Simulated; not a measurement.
1T (CdI2-type) PtS2, treated with PBEsol (plane waves, PAW).

Rigid layers of the crystal as relaxed at this level are moved apart:

```
run   k mesh  layer repeat (Å)  energy against free layers (meV/Å²)  gap on the mesh (eV)
---  -------  ----------------  -----------------------------------  --------------------
1    12×12×8              4.74                                -6.53                 0.189
2    12×12×8              4.89                                -6.38                 0.456
3    12×12×8              5.04                                -5.88                 0.639
4    12×12×6              5.24                                -5.02                 0.758
5    12×12×6              5.54                                -3.67                 0.972
6    12×12×6              6.04                                -1.91                 1.275
7    12×12×6              7.04                                -0.45                 1.558
8    12×12×4              9.04                                -0.03                 1.702
```

The lowest energy of these points lies at a layer repeat of 4.74 Å, the shortest one run, so the energies do not bracket the minimum.

Spin–orbit coupling is not included.

Note: the cell comes from a level without a dispersion term, which matters for the spacing of layers, chains or molecules.

The program is an electronic-structure code.
